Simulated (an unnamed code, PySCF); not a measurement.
Species: C₂H₇Si (charge 0, doublet). It need not be the lowest isomer of its formula. 
Coordinates optimised at B3LYP-D3(BJ)/def2-TZVP (unnamed code):
SMILES: C[SiH]C
```xyz
10

Si     0.0954     0.5837     0.0456
C     -1.6121    -0.2121     0.0226
C      1.4535    -0.6938    -0.2247
H      0.3109     1.2896     1.3419
H     -1.8059    -0.6978    -0.9355
H     -1.6892    -0.9719     0.8069
H     -2.3959     0.5276     0.1923
H      1.4169    -1.4600     0.5564
H      1.3376    -1.1917    -1.1891
H      2.4418    -0.2327    -0.1979
```
Charge 0, spin multiplicity 2.


Property: enthalpy of formation at 298 K (from the atomisation energy, B3LYP-D3(BJ)/def2-TZVP harmonic zero-point and thermal terms from PySCF, and the atoms' enthalpies of formation in the G2/97 table, which holds older values for B and Si; no spin-orbit terms, and no core term in the frozen-core levels), in eV. Cores are frozen in the correlated levels unless marked. UHF or UKS for open shells. Spin-orbit coupling is left out. No relativistic terms. The coupled-cluster limit lacks core correlation, which all-electron functionals hold. CBS marks a two-point X^-3 extrapolation of the correlation energy; Hartree-Fock from the larger set (for Q and 5 zeta extrapolated as (X+1)exp(-9√X)). The bracket is a focal-point correction in the basis named.

```json
[
 {"level": "BLYP-D4/def2-TZVPD", "program": "unnamed code + dftd4", "enthalpy of formation at 298 K (eV)": "1.10", "minus last row": "0.21"},
 {"level": "revPBE/def2-TZVPD", "program": "unnamed code", "enthalpy of formation at 298 K (eV)": "1.66", "minus last row": "0.77"},
 {"level": "r2SCAN-D4/def2-TZVPD", "program": "unnamed code + dftd4", "enthalpy of formation at 298 K (eV)": "0.67", "minus last row": "-0.22"},
 {"level": "B3LYP/def2-TZVPD", "program": "unnamed code", "enthalpy of formation at 298 K (eV)": "1.05", "minus last row": "0.16"},
 {"level": "PBE0/6-31G*", "program": "unnamed code", "enthalpy of formation at 298 K (eV)": "0.97", "minus last row": "0.08"},
 {"level": "PBE0-D3(BJ)/def2-TZVPD", "program": "unnamed code + dftd3", "enthalpy of formation at 298 K (eV)": "0.75", "minus last row": "-0.14"},
 {"level": "r2SCANh/def2-TZVPD", "program": "unnamed code", "enthalpy of formation at 298 K (eV)": "0.81", "minus last row": "-0.08"},
 {"level": "PBE-QIDH/def2-TZVPD", "program": "unnamed code", "enthalpy of formation at 298 K (eV)": "1.14", "minus last row": "0.25"},
 {"level": "MP2/aug-cc-pV(Q+d)Z", "program": "unnamed code", "enthalpy of formation at 298 K (eV)": "1.02", "minus last row": "0.13"},
 {"level": "RI-MP2/cc-pV(Q+d)Z", "program": "unnamed code", "enthalpy of formation at 298 K (eV)": "1.10", "minus last row": "0.21"},
 {"level": "SCS-MP2/cc-pV(T+d)Z", "program": "unnamed code", "enthalpy of formation at 298 K (eV)": "1.49", "minus last row": "0.60"},
 {"level": "CCSD/cc-pV(D+d)Z", "program": "unnamed code", "enthalpy of formation at 298 K (eV)": "3.65", "minus last row": "2.76"},
 {"level": "CCSD(T)/STO-3G", "program": "unnamed code", "enthalpy of formation at 298 K (eV)": "-2.84", "minus last row": "-3.73"},
 {"level": "RI-MP2/CBS(cc-pV(T+d)Z,cc-pV(Q+d)Z)+[CCSD(T)-MP2]/cc-pV(T+d)Z", "program": "unnamed code", "enthalpy of formation at 298 K (eV)": "0.83", "minus last row": "-0.06"},
 {"level": "CCSD(T)/CBS(cc-pV(Q+d)Z,cc-pV(5+d)Z)", "program": "unnamed code", "enthalpy of formation at 298 K (eV)": "0.89", "minus last row": "0.00"}
]
```
